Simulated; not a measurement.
fcc Au was calculated with PBE (PAW).

Settings: plane-wave cutoff 500 eV, 6×18×1 k mesh (along the axes of the cell as run), Fermi–Dirac smearing 0.1 eV, scalar-relativistic PAW data made under PBE.

Task: Predict the surface energy of the (221) face and work function of the (221) face.

Result: 
* **surface energy of the (221) face**: 0.79 J/m²
* **work function of the (221) face**: 5.06 eV

The slab of 18 atoms is relaxed and unreconstructed.

Spin–orbit coupling is not included; it can shift volumes and moduli of such heavy elements.

Computed values are for the static lattice.

Cost on a shared machine: very roughly 2.3 core-hours.

The program is a quantum-chemistry and plane-wave code.
